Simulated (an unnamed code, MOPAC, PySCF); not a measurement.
Dimer: C2H4 (SMILES C=C) (first 6 atoms) with C2H2 (SMILES C#C); geometry from B3LYP-D3(BJ)/def2-TZVP.
(charge 0, multiplicity 1):
```xyz
10

C     -0.7172    -0.1881    -0.1177
C      0.6038    -0.0871    -0.1616
H     -1.3570     0.6850    -0.1639
H     -1.2126    -1.1480    -0.0357
H      1.2435    -0.9603    -0.1174
H      1.0992     0.8726    -0.2454
C      0.0642     0.1566     3.6156
C      0.1067     0.2554     4.8083
H      0.0266     0.0692     2.5545
H      0.1446     0.3427     5.8666
```

Monomers are frozen at their geometry in the pair; levels with a basis set take the counterpoise correction. Rows marked so take none.

Frozen-core correlation. CBS(a, b) extrapolates the correlation energy as X⁻³ and adds the Hartree–Fock energy of set b. Rows in STO-3G carry no dispersion term and start afresh at each structure. The state that PM3 reach isn't checked.

Run with the unnamed code (Gaussian orbitals); MOPAC for PM3 (differences of heats of formation); PySCF for STO-3G rows, the dispersion terms.

```
level                                                     interaction energy (kJ/mol)
--------------------------------------------------------  ---------------------------
PM3                                                                              -3.7
HF/STO-3G (no counterpoise)                                                      -1.6
SVWN5/def2-TZVPPD                                                                -9.6
revPBE-D4/def2-TZVPPD                                                            -6.5
r2SCAN-D4/def2-TZVPPD                                                            -6.1
B3LYP/def2-TZVPPD                                                                -2.4
B2PLYP-D3(BJ)/def2-TZVPPD                                                        -6.2
CCSD(T)/aug-cc-pVDZ                                                                 …
MP2/CBS(aug-cc-pVDZ, aug-cc-pVTZ) + ΔCCSD(T)/aug-cc-pVDZ                         -6.1
```

### Question
Complete the blanks.

### Answer

- CCSD(T)/aug-cc-pVDZ, interaction energy (kJ/mol): -4.9

The unnamed code is a first-principles code.
